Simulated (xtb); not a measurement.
Na, charge +1, singlet (GFN-xTB shapes and energies of metal compounds can be far from the true ones) (a state made from the parent by changing its charge); GFN0-xTB run with xtb 6.7.1.

Here is a job for xtb.
```
$ xtb mol.xyz --gfn 0 --chrg 1 --uhf 0 --json

# file mol.xyz
1

Na     0.00000000     0.00000000     0.00000000
```

The log (banner, timings and long lists left out):

```
   ID    Z sym.   atoms
    1   11 Na     1

           -------------------------------------------------
          |                Calculation Setup                |
           -------------------------------------------------

           -------------------------------------------------
          |                 G F N 0 - x T B                 |
           -------------------------------------------------

          ...................................................
          :                      SETUP                      :
          :.................................................:
          :  # basis functions                   4          :
          :  # atomic orbitals                   4          :
          :  # shells                            2          :
          :  # electrons                         0          :
          :  electronic temp.          300.0000000     K    :
          :  accuracy                    1.0000000          :
          :  -> integral cutoff          0.2500000E+02      :
          :  -> integral neglect         0.1000000E-07      :
          ...................................................

         :::::::::::::::::::::::::::::::::::::::::::::::::::::
         ::                     SUMMARY                     ::
         :::::::::::::::::::::::::::::::::::::::::::::::::::::
         :: total energy               1.215921466118 Eh    ::
         :: gradient norm              0.000000000000 Eh/a0 ::
         :: HOMO-LUMO gap              0.000000000000 eV    ::
         ::.................................................::
         :: H0 energy                  0.000000000000 Eh    ::
         :: repulsion energy           0.000000000000 Eh    ::
         :: electrostat energy         1.215921466118 Eh    ::
         :: -> Gsolv                   0.000000000000 Eh    ::
         ::    -> Gsasa                0.000000000000 Eh    ::
         ::    -> Gshift               0.000000000000 Eh    ::
         :: dispersion energy          0.000000000000 Eh    ::
         :: short-range corr.          0.000000000000 Eh    ::
         :: add. restraining           0.000000000000 Eh    ::
         :: total charge               1.000000000000 e     ::
         :::::::::::::::::::::::::::::::::::::::::::::::::::::

           -------------------------------------------------
          |                Property Printout                |
           -------------------------------------------------

    * Orbital Energies and Occupations

         #    Occupation            Energy/Eh            Energy/eV
      -------------------------------------------------------------
         1                         -0.3048416              -8.2952 (LUMO)
         2                         -0.0086177              -0.2345
         3                         -0.0086177              -0.2345
         4                         -0.0086177              -0.2345
      -------------------------------------------------------------
                  HL-Gap           -0.3048416 Eh           -8.2952 eV
             Fermi-level            0.0000000 Eh            0.0000 eV

     #   Z          covCN         q      C6AA      α(0)
     1  11 Na       0.000     1.000  1421.261   154.950

 Mol. C6AA /au·bohr⁶  :       1421.261099
 Mol. C8AA /au·bohr⁸  :     184935.172254
 Mol. α(0) /au        :        154.950039

Wiberg/Mayer (AO) data.
largest (>0.10) Wiberg bond orders for each atom

 ---------------------------------------------------------------------------
     #   Z sym  total        # sym  WBO       # sym  WBO       # sym  WBO
 ---------------------------------------------------------------------------
     1  11 Na   0.000
 ---------------------------------------------------------------------------

 dipole moment from electron density (au)
     X       Y       Z
   0.0000   0.0000   0.0000  total (Debye):    0.000

           -------------------------------------------------
          | TOTAL ENERGY                1.215921466118 Eh   |
          | GRADIENT NORM               0.000000000000 Eh/α |
          | HOMO-LUMO GAP              -8.295161200000 eV   |
           -------------------------------------------------

normal termination of xtb
```
